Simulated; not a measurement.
# RPBE-D4/pc-1 (sfX2C, start density atoms) run of C4H10N2 (piperazine)

What is the energy difference between two shapes of C4H10N2 (piperazine) at RPBE-D4/pc-1 (sfX2C, start density atoms)? 

Program for the calculation: unnamed code.

4 further runs of the same task are left out: 4 set aside as unsound or not needed. Runs told in other sessions of the task aren't counted.

### 1 Starting point

The species is C4H10N2 (16 atoms), meant as a singlet with charge 0. SMILES: `C1CNCCN1`. Geometry: relaxed at PBE0-D4/def2-TZVP. This is one conformer, not always the lowest.

Bond lengths: C1–C2 1.524 Å, C2–N3 1.454 Å, N3–C4 1.454 Å, C4–C5 1.524 Å, C1–N6 1.454 Å, C5–N6 1.454 Å, C1–H7 1.098 Å, C1–H8 1.094 Å, C2–H9 1.098 Å, C2–H10 1.094 Å, N3–H11 1.014 Å, C4–H12 1.094 Å, C4–H13 1.098 Å, C5–H14 1.098 Å, C5–H15 1.094 Å, N6–H16 1.014 Å. Some angles: C1–C2–N3 113.2°, C2–C1–N6 113.2°, C2–N3–C4 111.5°, N3–C4–C5 113.2°, C4–C5–N6 113.2°, C1–N6–C5 111.5°, C1–C2–H9 109.1°, C1–C2–H10 110.9°, N3–C2–H9 107.7°, N3–C2–H10 108.9°.

### 2 Energy and forces at RPBE-D4/pc-1 (sfX2C, start density atoms)

Input file run.yaml:

```yaml
crystal:
  periodic: [false, false, false]
  atoms:
    - {symbol: C, position_ang: [1.420560, 0.045230, 0.077800]}
    - {symbol: C, position_ang: [0.646020, -1.267270, 0.052710]}
    - {symbol: "N", position_ang: [-0.645790, -1.156830, -0.606150]}
    - {symbol: C, position_ang: [-1.420560, -0.045230, -0.077800]}
    - {symbol: C, position_ang: [-0.646020, 1.267270, -0.052710]}
    - {symbol: "N", position_ang: [0.645790, 1.156830, 0.606150]}
    - {symbol: H, position_ang: [1.720620, 0.305210, -0.946170]}
    - {symbol: H, position_ang: [2.340420, -0.055380, 0.662320]}
    - {symbol: H, position_ang: [0.466610, -1.598590, 1.084300]}
    - {symbol: H, position_ang: [1.227660, -2.054550, -0.436980]}
    - {symbol: H, position_ang: [-0.506760, -1.028140, -1.602550]}
    - {symbol: H, position_ang: [-2.340420, 0.055380, -0.662320]}
    - {symbol: H, position_ang: [-1.720620, -0.305210, 0.946170]}
    - {symbol: H, position_ang: [-0.466600, 1.598590, -1.084300]}
    - {symbol: H, position_ang: [-1.227660, 2.054550, 0.436980]}
    - {symbol: H, position_ang: [0.506760, 1.028140, 1.602550]}
basis:
  gaussian: {orbitals: pc-1.json}
hamiltonian: {xc: {name: RPBE}, dispersion: d4, pseudopotentials: {relativity: scalar}}
output: {forces: true, orbitals: {seedname: orbitals}}
```

The basis set pc-1 is read from a file made from the Basis Set Exchange's data (not shown).

Started as:

```bash
$ dft run run.yaml --threads 4 --pin off --max-ram 12180MiB --events-out events.jsonl --progress --plain --runs-dir runs
```

What it wrote (excerpt; [...] marks lines left out):

```text
Warning: RAYON_NUM_THREADS=4 ignored (pool sized by the plan → 4); use --threads N
Functional definition: RPBE
  name "RPBE"
[...]
1602 factors; their error is unknown
[...]
mean field -7292.65733484 eV, -268.0002139145 hartree, gradient 2.6e-5 eV, S^2 0.000000; 0 other end points of the search recorded, 0 dependent functions left out
[...]
reference -7292.65737348 eV, -268.0002153346 hartree; 24, 24 occupied and 110, 110 virtual orbitals, 1602 factors
Total energy: -7294.06589257 eV, -268.0519774566 hartree
Relativity: scalar
Atom 0 at     1.420560     0.045230     0.077800 Å, force     0.096764    -0.112687     0.041108 eV/Å
Atom 1 at     0.646020    -1.267270     0.052710 Å, force     0.148416    -0.032150    -0.025447 eV/Å
Atom 2 at    -0.645790    -1.156830    -0.606150 Å, force    -0.305232    -0.498903     0.160275 eV/Å
Atom 3 at    -1.420560    -0.045230    -0.077800 Å, force    -0.096762     0.112695    -0.041122 eV/Å
Atom 4 at    -0.646020     1.267270    -0.052710 Å, force    -0.148365     0.032163     0.025397 eV/Å
Atom 5 at     0.645790     1.156830     0.606150 Å, force     0.305232     0.498893    -0.160239 eV/Å
Atom 6 at     1.720620     0.305210    -0.946170 Å, force     0.120175     0.094692    -0.397506 eV/Å
Atom 7 at     2.340420    -0.055380     0.662320 Å, force     0.381508    -0.017551     0.218859 eV/Å
Atom 8 at     0.466610    -1.598590     1.084300 Å, force    -0.062450    -0.128839     0.401177 eV/Å
Atom 9 at     1.227660    -2.054550    -0.436980 Å, force     0.218080    -0.337077    -0.181120 eV/Å
Atom 10 at    -0.506760    -1.028140    -1.602550 Å, force     0.091343     0.091649    -0.588822 eV/Å
Atom 11 at    -2.340420     0.055380    -0.662320 Å, force    -0.381509     0.017551    -0.218859 eV/Å
Atom 12 at    -1.720620    -0.305210     0.946170 Å, force    -0.120174    -0.094689     0.397505 eV/Å
Atom 13 at    -0.466600     1.598590    -1.084300 Å, force     0.062389     0.128822    -0.401136 eV/Å
Atom 14 at    -1.227660     2.054550     0.436980 Å, force    -0.218078     0.337082     0.181106 eV/Å
Atom 15 at     0.506760     1.028140     1.602550 Å, force    -0.091338    -0.091652     0.588826 eV/Å
Dipole moment:    -0.000000    -0.000001     0.000000 e Å
```

Run time: 1.4 s. Hardware: 4 threads of Arm Neoverse V2, shared host; peak memory 0.18 GiB.

### 3 The distorted shape at the same level

Input file run.yaml:

```yaml
crystal:
  periodic: [false, false, false]
  atoms:
    - {symbol: C, position_ang: [1.322887, -0.067521, 0.121309]}
    - {symbol: C, position_ang: [0.680020, -1.170367, 0.048213]}
    - {symbol: "N", position_ang: [-0.705237, -1.217365, -0.676816]}
    - {symbol: C, position_ang: [-1.300349, -0.019251, 0.090141]}
    - {symbol: C, position_ang: [-0.493945, 1.283798, -0.225633]}
    - {symbol: "N", position_ang: [0.570849, 1.060047, 0.563191]}
    - {symbol: H, position_ang: [1.655603, 0.194906, -0.953341]}
    - {symbol: H, position_ang: [2.182295, -0.058401, 0.494025]}
    - {symbol: H, position_ang: [0.491561, -1.619701, 1.164975]}
    - {symbol: H, position_ang: [1.284861, -2.236113, -0.535468]}
    - {symbol: H, position_ang: [-0.569689, -0.903145, -1.810471]}
    - {symbol: H, position_ang: [-2.347188, 0.260048, -0.688879]}
    - {symbol: H, position_ang: [-1.759357, -0.180623, 0.951902]}
    - {symbol: H, position_ang: [-0.324382, 1.587710, -1.108731]}
    - {symbol: H, position_ang: [-1.151762, 2.238403, 0.447685]}
    - {symbol: H, position_ang: [0.590568, 1.041251, 1.755799]}
basis:
  gaussian: {orbitals: pc-1.json}
hamiltonian: {xc: {name: RPBE}, dispersion: d4, pseudopotentials: {relativity: scalar}}
output: {forces: true, orbitals: {seedname: orbitals}}
```

The basis set pc-1 is read from a file made from the Basis Set Exchange's data (not shown).

Started as:

```bash
$ dft run run.yaml --threads 4 --pin off --max-ram 12180MiB --events-out events.jsonl --progress --plain --runs-dir runs
```

What it wrote (excerpt; [...] marks lines left out):

```text
Warning: RAYON_NUM_THREADS=4 ignored (pool sized by the plan → 4); use --threads N
Functional definition: RPBE
  name "RPBE"
[...]
1602 factors; their error is unknown
[...]
mean field -7285.34794364 eV, -267.7315987426 hartree, gradient 3.0e-5 eV, S^2 0.000000; 0 other end points of the search recorded, 0 dependent functions left out
[...]
reference -7285.34798824 eV, -267.7316003814 hartree; 24, 24 occupied and 110, 110 virtual orbitals, 1602 factors
Total energy: -7286.80843874 eV, -267.7852709476 hartree
Relativity: scalar
Atom 0 at     1.322887    -0.067521     0.121309 Å, force    -0.094945     9.285659    -5.896659 eV/Å
Atom 1 at     0.680020    -1.170367     0.048213 Å, force    -5.396738   -15.346211    -0.616505 eV/Å
Atom 2 at    -0.705237    -1.217365    -0.676816 Å, force     1.500044     2.121079     0.307391 eV/Å
[...]
Atom 6 at     1.655603     0.194906    -0.953341 Å, force    -0.331366     0.111029     0.398601 eV/Å
Atom 7 at     2.182295    -0.058401     0.494025 Å, force     7.897955    -0.379887     4.277097 eV/Å
Atom 8 at     0.491561    -1.619701     1.164975 Å, force    -0.118077     0.633850    -2.029806 eV/Å
Atom 9 at     1.284861    -2.236113    -0.535468 Å, force    -0.876247     2.777873     1.479809 eV/Å
Atom 10 at    -0.569689    -0.903145    -1.810471 Å, force    -0.157466    -0.591128     3.599298 eV/Å
Atom 11 at    -2.347188     0.260048    -0.688879 Å, force     1.624670    -1.045743     1.896313 eV/Å
Atom 12 at    -1.759357    -0.180623     0.951902 Å, force    -1.347998    -0.891744     4.715093 eV/Å
Atom 13 at    -0.324382     1.587710    -1.108731 Å, force     1.325519     2.022627    -7.439463 eV/Å
Atom 14 at    -1.151762     2.238403     0.447685 Å, force     1.346325    -1.991852    -2.193213 eV/Å
Atom 15 at     0.590568     1.041251     1.755799 Å, force    -1.018359     0.341033    -4.228868 eV/Å
Dipole moment:     0.246589     0.202459     0.137263 e Å
```

Wall time 1.5 s (4 threads of Arm Neoverse V2, shared host); peak memory 0.34 GiB.

### 4 Results

At RPBE-D4/pc-1 (sfX2C, start density atoms):

```
                                 quantity           value
                first shape: total energy   -268.05198 Eh
               first shape: dipole moment          0.00 D
                 first shape: HOMO energy        -4.23 eV
                 first shape: LUMO energy         0.68 eV
               first shape: HOMO–LUMO gap         4.91 eV
           first shape: dispersion energy  -135.90 kJ/mol
    first shape: largest force on an atom      0.606 eV/Å
            distorted shape: total energy   -267.78527 Eh
           distorted shape: dipole moment          1.67 D
             distorted shape: HOMO energy        -4.20 eV
             distorted shape: LUMO energy        -0.70 eV
           distorted shape: HOMO–LUMO gap         3.51 eV
       distorted shape: dispersion energy  -140.91 kJ/mol
distorted shape: largest force on an atom     16.279 eV/Å
   energy change with the atoms displaced        7.257 eV
```

**Reading.** With the atoms displaced the energy rises by 7.26 eV (167 kcal/mol). The first shape isn't relaxed at this level, so the change isn't measured from a minimum. The largest force (first shape) is 0.61 eV/Å: the shape isn't a stationary point for this species at this level. Mulliken charges (distorted shape) run from -0.52 on N6 to +0.22 on C1; they depend strongly on the basis.
